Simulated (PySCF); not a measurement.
Gas-phase reaction: 2 SiH4 + 4 CH3CHO (ethanal) → 2 (CH3)3SiOH + CH3COOH

Energies from PySCF, thermal terms from the rigid-rotor harmonic-oscillator model, ideal gas at 1 bar. † marks an energy on the PBE0/def2-TZVP geometry and frequencies; other levels use their own. MP2 and CCSD(T) freeze the core. 6-31G* has spherical d functions here. All species are closed-shell singlets. B3LYP is the form with VWN-RPA correlation. MP2 isn't extrapolated to the basis-set limit. CCSD(T) isn't extrapolated to the basis-set limit.

| level | ΔH°(298 K), kJ |
|---|---|
| B3LYP/6-31G* | -621 |
| B3LYP/def2-TZVP† | -689 |
| BLYP/def2-TZVP† | ? |
| CCSD(T)/def2-SVP† | -640 |
| MP2/def2-SVP† | -701 |
| MP2/def2-TZVPP† | -830 |
| PBE0/def2-SVP† | ? |
| PBE0/def2-TZVP | ? |
| r2SCAN/def2-TZVP† | -797 |
| LDA/def2-TZVP† | ? |

**Question.** Fill in the missing entries.

**Answer.** 
- BLYP/def2-TZVP†, ΔH°(298 K), kJ: -624
- PBE0/def2-SVP†, ΔH°(298 K), kJ: -729
- PBE0/def2-TZVP, ΔH°(298 K), kJ: -779
- LDA/def2-TZVP†, ΔH°(298 K), kJ: -879
